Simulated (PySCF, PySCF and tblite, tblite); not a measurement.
**CH3CH2CH2CHF2 (C4H8F2): conformers and averaged spectra**

Aim: find the conformers of CH3CH2CH2CHF2 (C4H8F2) (`CCCC(F)F`), weigh them, and average their properties.

Programs: PySCF 2.14.0 with density-fitted response routines of our own, and tblite 0.8.0. All values are computed, except where a source is named. Atoms count from 0 throughout.

## 1. The starting structure

14 atoms, charge 0, multiplicity 1; geometry from: MMFF94s geometry.

Bonds of the start (Å): C0–C1 1.54, C0–H6 1.09, C0–H7 1.09, C0–H8 1.10, C1–C2 1.52, C1–H10 1.09, C1–H9 1.11, C2–C3 1.53, C2–H11 1.09, C2–H12 1.09, C3–F4 1.37, C3–F5 1.36, C3–H13 1.08.

## 2. GFN2-xTB relaxation, conformer 1

The job: settings as JSON, then the geometry in Å.

```
{"job": {"xc": "GFN2-xTB", "basis": "xTB", "kind": "relax"}, "charge": 0, "multiplicity": 1}
C      1.956200    -0.070500     0.072100
C      0.549400     0.544800     0.092800
C     -0.512400    -0.518900    -0.136900
C     -1.913800     0.093400    -0.123100
F     -2.180100     0.578900     1.127000
F     -2.831600    -0.890500    -0.349400
H      2.702900     0.708600     0.244400
H      2.159700    -0.524900    -0.893600
H      2.063400    -0.835700     0.849300
H      0.389000     1.020900     1.078300
H      0.484200     1.320800    -0.664100
H     -0.459000    -1.295600     0.632100
H     -0.364700    -1.010400    -1.093900
H     -2.043900     0.878700    -0.857400
```

Launch:

```sh
OMP_NUM_THREADS=1 python ens_run.py task.json out
```

One launch serves the whole session.

Output:

```text
step      E/eV     max force
  0    -601.84065    1.290
  1    -601.86686    0.239
  2    -601.87064    0.197
  3    -601.87393    0.081
  4    -601.87434    0.064
  5    -601.87473    0.036
  6    -601.87473    0.036
  7    -601.87482    0.026
  8    -601.87494    0.019
  9    -601.87499    0.023
 10    -601.87504    0.020
 11    -601.87508    0.018
 12    -601.87510    0.014
 13    -601.87511    0.010
 14    -601.87513    0.010
 15    -601.87514    0.014
 16    -601.87517    0.018
 17    -601.87519    0.014
 18    -601.87522    0.014
 19    -601.87524    0.011
 20    -601.87526    0.014
 21    -601.87529    0.013
 22    -601.87532    0.021
 23    -601.87536    0.025
 24    -601.87542    0.023
 25    -601.87548    0.021
 26    -601.87552    0.018
 27    -601.87555    0.015
 28    -601.87558    0.013
 29    -601.87561    0.016
 30    -601.87563    0.013
 31    -601.87565    0.011
 32    -601.87565    0.007
 33    -601.87566    0.005
 34    -601.87566    0.004
 35    -601.87566    0.005
 36    -601.87567    0.005
 37    -601.87567    0.006
 38    -601.87568    0.005
 39    -601.87568    0.004
 40    -601.87568    0.003
```

The energy fell by 0.035 eV, and the atoms moved 0.03 Å (root mean square).

**GFN2-xTB relaxation, conformer 2**

The job: settings as JSON, then the geometry in Å.

```
{"job": {"xc": "GFN2-xTB", "basis": "xTB", "kind": "relax"}, "charge": 0, "multiplicity": 1}
C     -1.589300    -0.388100     0.295900
C     -0.707000     0.612000    -0.437500
C      0.723000     0.672300     0.146300
C      1.505200    -0.597600    -0.042800
F      2.760400    -0.422500     0.455600
F      1.631400    -0.888100    -1.356600
H     -1.250600    -1.410400     0.154600
H     -2.612500    -0.319700    -0.089700
H     -1.627900    -0.175800     1.371100
H     -0.669000     0.353300    -1.489200
H     -1.158100     1.601600    -0.356300
H      0.679800     0.939500     1.207500
H      1.246300     1.488700    -0.352400
H      1.067500    -1.465700     0.471400
```

Output:

```text
step      E/eV     max force
  0    -601.82594    1.130
  1    -601.84641    0.310
  2    -601.85181    0.155
  3    -601.85430    0.101
  4    -601.85510    0.066
  5    -601.85547    0.043
  6    -601.85567    0.039
  7    -601.85567    0.039
  8    -601.85576    0.031
  9    -601.85589    0.025
 10    -601.85596    0.023
 11    -601.85604    0.023
 12    -601.85611    0.023
 13    -601.85618    0.029
 14    -601.85623    0.020
 15    -601.85628    0.019
 16    -601.85632    0.019
 17    -601.85639    0.035
 18    -601.85647    0.039
 19    -601.85655    0.025
 20    -601.85660    0.020
 21    -601.85664    0.018
 22    -601.85669    0.025
 23    -601.85674    0.023
 24    -601.85679    0.021
 25    -601.85683    0.015
 26    -601.85686    0.017
 27    -601.85689    0.017
 28    -601.85691    0.015
 29    -601.85694    0.018
 30    -601.85697    0.017
 31    -601.85701    0.022
 32    -601.85707    0.021
 33    -601.85713    0.022
 34    -601.85720    0.025
 35    -601.85728    0.028
 36    -601.85738    0.029
 37    -601.85748    0.025
 38    -601.85758    0.025
 39    -601.85768    0.026
 40    -601.85778    0.023
 41    -601.85785    0.017
 42    -601.85791    0.016
 43    -601.85795    0.016
 44    -601.85798    0.016
 45    -601.85801    0.014
 46    -601.85803    0.013
 47    -601.85804    0.013
 48    -601.85806    0.012
 49    -601.85809    0.012
 50    -601.85811    0.011
 51    -601.85813    0.013
 52    -601.85816    0.017
 53    -601.85819    0.019
 54    -601.85822    0.020
 55    -601.85826    0.021
 56    -601.85828    0.019
 57    -601.85831    0.016
 58    -601.85834    0.012
 59    -601.85836    0.010
 60    -601.85837    0.013
 61    -601.85838    0.011
 62    -601.85841    0.014
 63    -601.85844    0.016
 64    -601.85848    0.012
 65    -601.85850    0.014
 66    -601.85852    0.013
 67    -601.85853    0.011
 68    -601.85854    0.008
 69    -601.85855    0.007
 70    -601.85856    0.006
 71    -601.85857    0.005
 72    -601.85857    0.005
 73    -601.85857    0.006
 74    -601.85858    0.005
 75    -601.85858    0.003
```

The energy fell by 0.033 eV, and the atoms moved 0.09 Å (root mean square).

**GFN2-xTB relaxation, conformer 3**

The job: settings as JSON, then the geometry in Å.

```
{"job": {"xc": "GFN2-xTB", "basis": "xTB", "kind": "relax"}, "charge": 0, "multiplicity": 1}
C     -1.633100     0.053500     0.215000
C     -0.562600    -0.645200    -0.592600
C      0.842500    -0.566100     0.049100
C      1.395800     0.852300     0.096900
F      2.681100     0.787100     0.546000
F      0.715200     1.584800     1.013900
H     -1.655800    -0.287900     1.249900
H     -2.617500    -0.142300    -0.219200
H     -1.494000     1.137500     0.214400
H     -0.832900    -1.709600    -0.669600
H     -0.535100    -0.243900    -1.601800
H      1.518500    -1.194600    -0.528600
H      0.799300    -0.980100     1.068700
H      1.377800     1.353900    -0.864300
```

Output:

```text
step      E/eV     max force
  0    -601.80054    1.203
  1    -601.83089    0.359
  2    -601.83707    0.210
  3    -601.84040    0.118
  4    -601.84132    0.069
  5    -601.84192    0.059
  6    -601.84247    0.085
  7    -601.84317    0.082
  8    -601.84381    0.073
  9    -601.84438    0.065
 10    -601.84490    0.054
 11    -601.84537    0.057
 12    -601.84577    0.052
 13    -601.84611    0.053
 14    -601.84647    0.046
 15    -601.84696    0.064
 16    -601.84762    0.073
 17    -601.84845    0.092
 18    -601.84936    0.088
 19    -601.85024    0.088
 20    -601.85093    0.070
 21    -601.85140    0.061
 22    -601.85179    0.052
 23    -601.85206    0.036
 24    -601.85206    0.036
 25    -601.85216    0.032
 26    -601.85231    0.025
 27    -601.85237    0.024
 28    -601.85251    0.023
 29    -601.85262    0.027
 30    -601.85274    0.030
 31    -601.85283    0.033
 32    -601.85293    0.033
 33    -601.85305    0.028
 34    -601.85319    0.025
 35    -601.85332    0.030
 36    -601.85344    0.026
 37    -601.85354    0.023
 38    -601.85364    0.026
 39    -601.85372    0.021
 40    -601.85377    0.021
 41    -601.85383    0.019
 42    -601.85390    0.019
 43    -601.85397    0.021
 44    -601.85404    0.020
 45    -601.85411    0.023
 46    -601.85418    0.026
 47    -601.85424    0.021
 48    -601.85429    0.016
 49    -601.85432    0.013
 50    -601.85436    0.015
 51    -601.85439    0.015
 52    -601.85442    0.011
 53    -601.85444    0.010
 54    -601.85445    0.008
 55    -601.85446    0.008
 56    -601.85448    0.009
 57    -601.85449    0.009
 58    -601.85451    0.009
 59    -601.85453    0.013
 60    -601.85456    0.015
 61    -601.85459    0.014
 62    -601.85461    0.012
 63    -601.85463    0.012
 64    -601.85464    0.011
 65    -601.85466    0.008
 66    -601.85467    0.008
 67    -601.85468    0.008
 68    -601.85469    0.008
 69    -601.85470    0.006
 70    -601.85470    0.006
 71    -601.85471    0.004
 72    -601.85471    0.003
```

Gain 0.054 eV; displacement 0.11 Å root mean square.

## 3. GFN2-xTB relaxation, conformer 4

The job: settings as JSON, then the geometry in Å.

```
{"job": {"xc": "GFN2-xTB", "basis": "xTB", "kind": "relax"}, "charge": 0, "multiplicity": 1}
C      1.915800    -0.288800    -0.536700
C      0.508900    -0.359800     0.058100
C     -0.499600     0.383900    -0.782100
C     -1.903400     0.322100    -0.199100
F     -1.906400     0.839700     1.065500
F     -2.300000    -0.978300    -0.080300
H      1.927200    -0.725100    -1.540700
H      2.628500    -0.824800     0.093800
H      2.248800     0.749700    -0.611100
H      0.217700    -1.417900     0.164900
H      0.534400     0.054100     1.078300
H     -0.529100    -0.045700    -1.791600
H     -0.213300     1.439400    -0.858900
H     -2.630200     0.851100    -0.802600
```

Output:

```text
step      E/eV     max force
  0    -601.82828    1.066
  1    -601.85322    0.266
  2    -601.85645    0.185
  3    -601.85894    0.082
  4    -601.85922    0.071
  5    -601.85965    0.037
  6    -601.85965    0.037
  7    -601.85972    0.026
  8    -601.85983    0.017
  9    -601.85986    0.015
 10    -601.85990    0.014
 11    -601.85992    0.013
 12    -601.85993    0.008
 13    -601.85994    0.006
 14    -601.85995    0.006
 15    -601.85995    0.010
 16    -601.85996    0.011
 17    -601.85997    0.007
 18    -601.85997    0.004
```

Gain 0.032 eV; displacement 0.01 Å root mean square.

GFN2-xTB relaxation, conformer 5:

The job: settings as JSON, then the geometry in Å.

```
{"job": {"xc": "GFN2-xTB", "basis": "xTB", "kind": "relax"}, "charge": 0, "multiplicity": 1}
C     -1.487300     0.457900     0.443900
C     -0.621900    -0.751700     0.194100
C      0.539100    -0.516200    -0.777700
C      1.575900     0.479700    -0.299800
F      2.024300     0.106300     0.941600
F      1.045700     1.713000    -0.175600
H     -0.957600     1.245200     0.985400
H     -2.359800     0.185600     1.052000
H     -1.853600     0.875800    -0.498200
H     -0.223800    -1.114500     1.165400
H     -1.248500    -1.563400    -0.196900
H      0.117300    -0.166700    -1.734300
H      1.016500    -1.474000    -0.953400
H      2.433200     0.522600    -0.977000
```

Output:

```text
step      E/eV     max force
  0    -601.75947    0.943
  1    -601.79246    0.409
  2    -601.80028    0.189
  3    -601.80454    0.108
  4    -601.80537    0.081
  5    -601.80601    0.056
  6    -601.80644    0.066
  7    -601.80693    0.067
  8    -601.80732    0.054
  9    -601.80764    0.046
 10    -601.80790    0.038
 11    -601.80790    0.038
 12    -601.80803    0.031
 13    -601.80831    0.035
 14    -601.80842    0.038
 15    -601.80863    0.032
 16    -601.80880    0.031
 17    -601.80905    0.043
 18    -601.80933    0.058
 19    -601.80966    0.061
 20    -601.81003    0.046
 21    -601.81041    0.048
 22    -601.81076    0.042
 23    -601.81104    0.039
 24    -601.81125    0.034
 25    -601.81142    0.037
 26    -601.81157    0.035
 27    -601.81167    0.020
 28    -601.81172    0.016
 29    -601.81177    0.017
 30    -601.81182    0.024
 31    -601.81190    0.023
 32    -601.81199    0.021
 33    -601.81208    0.020
 34    -601.81214    0.024
 35    -601.81220    0.025
 36    -601.81226    0.023
 37    -601.81232    0.018
 38    -601.81238    0.018
 39    -601.81243    0.017
 40    -601.81248    0.017
 41    -601.81252    0.016
 42    -601.81257    0.016
 43    -601.81262    0.020
 44    -601.81268    0.023
 45    -601.81274    0.023
 46    -601.81281    0.024
 47    -601.81289    0.024
 48    -601.81298    0.028
 49    -601.81305    0.021
 50    -601.81310    0.014
 51    -601.81312    0.012
 52    -601.81314    0.009
 53    -601.81316    0.010
 54    -601.81317    0.007
 55    -601.81318    0.006
 56    -601.81318    0.006
 57    -601.81319    0.006
 58    -601.81319    0.006
 59    -601.81320    0.007
 60    -601.81321    0.007
 61    -601.81322    0.009
 62    -601.81324    0.013
 63    -601.81327    0.015
 64    -601.81331    0.017
 65    -601.81336    0.021
 66    -601.81342    0.020
 67    -601.81349    0.025
 68    -601.81359    0.028
 69    -601.81373    0.028
 70    -601.81386    0.029
 71    -601.81400    0.025
 72    -601.81411    0.025
 73    -601.81421    0.021
 74    -601.81423    0.030
 75    -601.81429    0.016
 76    -601.81432    0.012
 77    -601.81434    0.009
 78    -601.81435    0.011
 79    -601.81437    0.009
 80    -601.81438    0.004
 81    -601.81438    0.004
```

Relaxing gained 0.055 eV and moved the atoms by 0.14 Å on average (rms).

## 4. Shieldings, conformer 1: PBE0/pcSseg-1

The job: settings as JSON, then the geometry in Å.

```
{"job": {"xc": "PBE0", "basis": "pcSseg-1", "kind": "nmr", "pop": true}, "charge": 0, "multiplicity": 1}
C      1.959727    -0.064011     0.071558
C      0.562180     0.541339     0.093283
C     -0.508643    -0.525218    -0.127919
C     -1.902424     0.074948    -0.105958
F     -2.213477     0.543248     1.128827
F     -2.839131    -0.863893    -0.395492
H      2.708025     0.706042     0.239253
H      2.158198    -0.533554    -0.889165
H      2.062319    -0.816753     0.849288
H      0.388257     1.027394     1.055012
H      0.482166     1.302711    -0.686070
H     -0.452414    -1.283818     0.655458
H     -0.370638    -1.014873    -1.093526
H     -2.034823     0.905967    -0.816715
```

Output:

```text
coarse grid: 11480 points
cycle   1  E = -356.3836400673  dE =  5.554e-01  |g| = 6.992e-01  |ddm| = 3.034e+00
cycle   2  E = -356.3200550768  dE =  6.358e-02  |g| = 9.677e-01  |ddm| = 9.272e-01
cycle   3  E = -356.4705874617  dE = -1.505e-01  |g| = 5.866e-02  |ddm| = 5.376e-01
cycle   4  E = -356.4711321392  dE = -5.447e-04  |g| = 2.945e-02  |ddm| = 5.774e-02
cycle   5  E = -356.4713253571  dE = -1.932e-04  |g| = 4.263e-03  |ddm| = 2.505e-02
cycle   6  E = -356.4713291731  dE = -3.816e-06  |g| = 1.182e-03  |ddm| = 4.175e-03
final grid: 111016 points
cycle   7  E = -356.5199164173  dE = -4.071e-05  |g| = 8.621e-03  |ddm| = 2.273e-02
cycle   8  E = -356.5199078819  dE =  8.535e-06  |g| = 1.102e-02  |ddm| = 1.417e-02
cycle   9  E = -356.5199338062  dE = -2.592e-05  |g| = 9.114e-04  |ddm| = 7.624e-03
cycle  10  E = -356.5199339330  dE = -1.268e-07  |g| = 2.168e-04  |ddm| = 7.160e-04
cycle  11  E = -356.5199339400  dE = -7.051e-09  |g| = 5.907e-05  |ddm| = 1.480e-04
cycle  12  E = -356.5199339408  dE = -7.672e-10  |g| = 1.350e-05  |ddm| = 5.166e-05
converged SCF energy = -356.5199339408

GIAO shielding tensors (ppm)
atom      isotropic    diamagn.    paramagn.     s11        s22        s33       span
  0 C      170.526     246.091     -75.565    160.567    163.554    187.456     26.890
  1 C      165.404     248.927     -83.523    157.652    167.326    171.234     13.582
  2 C      144.912     250.793    -105.882    123.958    142.207    168.569     44.610
  3 C       62.527     240.540    -178.014     42.387     68.441     76.752     34.366
  4 F      311.987     473.084    -161.097    221.418    336.399    378.144    156.726
  5 F      303.121     469.958    -166.837    198.352    335.212    375.800    177.447
  6 H       30.357      28.429       1.928     25.739     27.601     37.732     11.993
  7 H       30.787      29.621       1.167     26.633     28.854     36.875     10.242
  8 H       30.725      29.640       1.085     26.456     28.969     36.750     10.294
  9 H       30.165      31.645      -1.479     24.866     30.459     35.171     10.305
 10 H       30.473      31.839      -1.366     25.688     29.836     35.895     10.207
 11 H       29.890      31.374      -1.484     26.474     29.965     33.231      6.757
 12 H       30.108      31.665      -1.558     25.927     30.226     34.170      8.244
 13 H       25.677      28.412      -2.735     23.498     25.022     28.511      5.013
```

Wall time 15 s (1 thread of Arm Neoverse V2, shared host); peak memory 0.7 GiB.

Key values: HOMO -9.26 eV, LUMO 1.43 eV; dipole 2.35 D.

The fields below are evaluated on a grid from the run's orbitals.

Frontier orbitals at PBE0/pcSseg-1, with the share of their density that lies nearest to each atom:

```csv
orbital,energy (eV),lies on
HOMO,-9.26,"F4, F5 about 17 % each; C2, C3 about 15 % each; H13 13 %"
LUMO,1.43,"H7, H10, H12 about 15 % each; H6, H8, H9 about 9 % each; H11, H13 about 6 % each"
```

ELF in a plane through or near 6 of the atoms.

Values, 10 rows by 14 columns:
```
0.00 0.00 0.00 0.00 0.00 0.00 0.00 0.00 0.00 0.00 0.00 0.00 0.00 0.00
0.00 0.00 0.00 0.00 0.00 0.00 0.00 0.00 0.00 0.00 0.00 0.00 0.00 0.00
0.00 0.00 0.00 0.01 0.03 0.01 0.01 0.11 0.08 0.01 0.21 0.07 0.00 0.00
0.00 0.00 0.00 0.08 0.27 0.10 0.04 0.58 0.44 0.09 0.85 0.61 0.04 0.00
0.00 0.00 0.02 0.23 0.57 0.48 0.26 0.15 0.37 0.46 0.52 0.87 0.18 0.00
0.00 0.00 0.38 0.93 0.44 0.90 0.32 0.90 0.80 0.69 0.34 0.27 0.03 0.00
0.00 0.00 0.73 1.00 0.90 0.36 0.52 0.41 0.03 0.29 0.12 0.01 0.00 0.00
0.00 0.00 0.04 0.75 0.14 0.08 0.47 0.22 0.01 0.06 0.06 0.00 0.00 0.00
0.00 0.00 0.00 0.00 0.00 0.01 0.03 0.01 0.00 0.00 0.00 0.00 0.00 0.00
0.00 0.00 0.00 0.00 0.00 0.00 0.00 0.00 0.00 0.00 0.00 0.00 0.00 0.00
```
The map spans 10.9 Å across and 7.7 Å up, centred on the molecule. Atoms in the plane (x, y in Å): C0 (-2.0, 0.1), C1 (-0.6, -0.5), C2 (0.5, 0.5), C3 (1.9, -0.1), F5 (2.9, 0.8), H6 (-2.7, -0.7).

On the surface of density 0.002 e/bohr³ the electrostatic potential runs from -0.99 V near F5 to 1.11 V near H13.

## 5. Single-point energy, conformer 1: PBE0/def2-TZVP

Changed since step 4:

```diff
@@ -1,2 +1,2 @@
-{"job": {"xc": "PBE0", "basis": "pcSseg-1", "kind": "nmr", "pop": true}, "charge": 0, "multiplicity": 1}
+{"job": {"xc": "PBE0", "basis": "def2-TZVP", "kind": "sp"}, "charge": 0, "multiplicity": 1}
 C      1.959727    -0.064011     0.071558
```

Output:

```text
coarse grid: 11480 points
cycle   1  E = -356.6108398101  dE =  5.528e-01  |g| = 7.223e-01  |ddm| = 2.592e+00
cycle   2  E = -356.5354120297  dE =  7.543e-02  |g| = 1.026e+00  |ddm| = 1.055e+00
cycle   3  E = -356.7014802865  dE = -1.661e-01  |g| = 6.658e-02  |ddm| = 6.218e-01
cycle   4  E = -356.7021456543  dE = -6.654e-04  |g| = 3.434e-02  |ddm| = 6.640e-02
cycle   5  E = -356.7024031974  dE = -2.575e-04  |g| = 5.164e-03  |ddm| = 2.662e-02
cycle   6  E = -356.7024089479  dE = -5.750e-06  |g| = 1.348e-03  |ddm| = 4.284e-03
final grid: 111016 points
cycle   7  E = -356.7002029919  dE = -8.909e-05  |g| = 8.184e-03  |ddm| = 6.107e-02
cycle   8  E = -356.7001963627  dE =  6.629e-06  |g| = 9.965e-03  |ddm| = 1.240e-02
cycle   9  E = -356.7002183949  dE = -2.203e-05  |g| = 9.966e-04  |ddm| = 6.663e-03
cycle  10  E = -356.7002185218  dE = -1.268e-07  |g| = 3.434e-04  |ddm| = 1.003e-03
cycle  11  E = -356.7002185397  dE = -1.794e-08  |g| = 6.547e-05  |ddm| = 2.507e-04
cycle  12  E = -356.7002185406  dE = -8.607e-10  |g| = 2.288e-05  |ddm| = 6.053e-05
converged SCF energy = -356.7002185406
```

Run time: 12 s. Hardware: 1 thread of Arm Neoverse V2, shared host; peak memory 0.8 GiB.

This run: HOMO -9.24 eV, LUMO 1.14 eV; dipole 2.34 D.

## 6. Shieldings, conformer 2: PBE0/pcSseg-1

The job: settings as JSON, then the geometry in Å.

```
{"job": {"xc": "PBE0", "basis": "pcSseg-1", "kind": "nmr", "pop": false}, "charge": 0, "multiplicity": 1}
C     -1.611733    -0.366489     0.337068
C     -0.708408     0.585310    -0.439218
C      0.701500     0.684712     0.144723
C      1.513482    -0.579672    -0.075380
F      2.731106    -0.471431     0.516410
F      1.756837    -0.777492    -1.395572
H     -1.262775    -1.393341     0.265310
H     -2.621953    -0.328556    -0.062594
H     -1.649302    -0.086132     1.387541
H     -0.642592     0.265136    -1.480765
H     -1.151028     1.582819    -0.425674
H      0.659890     0.871141     1.219183
H      1.243541     1.506700    -0.327697
H      1.040754    -1.493177     0.314500
```

Output:

```text
coarse grid: 11480 points
cycle   1  E = -356.3818264150  dE =  5.542e-01  |g| = 6.961e-01  |ddm| = 3.021e+00
cycle   2  E = -356.3224582621  dE =  5.937e-02  |g| = 9.547e-01  |ddm| = 9.062e-01
cycle   3  E = -356.4678457410  dE = -1.454e-01  |g| = 6.137e-02  |ddm| = 5.202e-01
cycle   4  E = -356.4684442976  dE = -5.986e-04  |g| = 3.022e-02  |ddm| = 5.946e-02
cycle   5  E = -356.4686487227  dE = -2.044e-04  |g| = 3.595e-03  |ddm| = 2.487e-02
cycle   6  E = -356.4686513338  dE = -2.611e-06  |g| = 1.133e-03  |ddm| = 3.492e-03
final grid: 111016 points
cycle   7  E = -356.5187171339  dE = -4.394e-05  |g| = 8.655e-03  |ddm| = 2.261e-02
cycle   8  E = -356.5187076426  dE =  9.491e-06  |g| = 1.128e-02  |ddm| = 1.414e-02
cycle   9  E = -356.5187344767  dE = -2.683e-05  |g| = 8.841e-04  |ddm| = 7.638e-03
cycle  10  E = -356.5187345965  dE = -1.198e-07  |g| = 2.506e-04  |ddm| = 7.013e-04
cycle  11  E = -356.5187346064  dE = -9.920e-09  |g| = 5.029e-05  |ddm| = 1.633e-04
cycle  12  E = -356.5187346069  dE = -5.393e-10  |g| = 1.380e-05  |ddm| = 4.718e-05
converged SCF energy = -356.5187346069

GIAO shielding tensors (ppm)
atom      isotropic    diamagn.    paramagn.     s11        s22        s33       span
  0 C      172.209     247.805     -75.596    156.805    173.009    186.812     30.007
  1 C      166.962     247.817     -80.854    160.643    166.111    174.133     13.489
  2 C      146.884     250.192    -103.308    135.129    146.263    159.261     24.132
  3 C       65.149     242.560    -177.410     41.649     67.669     86.131     44.483
  4 F      310.385     470.171    -159.786    197.845    336.701    396.607    198.763
  5 F      314.887     473.071    -158.184    226.655    337.868    380.137    153.482
  6 H       30.592      30.706      -0.113     25.920     29.901     35.956     10.036
  7 H       30.468      28.843       1.625     25.838     27.667     37.898     12.060
  8 H       30.962      30.178       0.783     26.994     28.864     37.027     10.033
  9 H       30.085      31.107      -1.022     25.666     29.438     35.150      9.484
 10 H       30.164      30.554      -0.389     24.613     28.998     36.882     12.270
 11 H       30.189      31.288      -1.099     26.248     29.847     34.472      8.224
 12 H       29.588      30.029      -0.441     25.678     28.656     34.430      8.752
 13 H       25.474      29.479      -4.005     22.806     25.945     27.672      4.865
```

Wall time 11 s (1 thread of Arm Neoverse V2, shared host); peak memory 0.75 GiB.

Key values: HOMO -9.12 eV, LUMO 1.36 eV; dipole 2.37 D.

(Continued in part 2 of 3.)
